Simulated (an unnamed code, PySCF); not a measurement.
Dimer: HCl (SMILES Cl) (first 2 atoms) with HCl (SMILES Cl); geometry from B3LYP-D3(BJ)/def2-TZVP, rigid monomers moved along the line of their centres of mass till Cl1···H4 is 2.24 Å.
(charge 0, multiplicity 1):
```xyz
4

Cl    -0.1630     0.3794    -0.1016
H      0.9635    -0.2287    -0.1961
Cl     0.3451     0.1519     3.3537
H     -0.0280     0.3372     2.1348
```

Counterpoise-corrected where a basis set is named; no monomer relaxation. Rows marked so take none.

Rows in 6-311+G**, LANL2DZ carry no dispersion term and start afresh at each structure. LANL2DZ brings its own core potentials from Na on.

The values were computed with the unnamed code (Gaussian basis) for Hartree–Fock, density functionals and correlated methods; PySCF for 6-311+G** rows, LANL2DZ rows, the dispersion terms. Values without a source in brackets are computed.

**Question.** One of these levels gives -97.4 meV for the interaction energy. Name it.
(A) B3LYP/6-311+G** (no counterpoise)
(B) HF/aug-cc-pV(Q+d)Z
(C) PBE-D4/def2-TZVPPD
(D) B3LYP/LANL2DZ (no counterpoise)

**Answer.** C, PBE-D4/def2-TZVPPD. The others give 67.6 (HF/aug-cc-pV(Q+d)Z), -26.4 (B3LYP/6-311+G** (no counterpoise)), -48.4 (B3LYP/LANL2DZ (no counterpoise))

The unnamed code is a first-principles code.
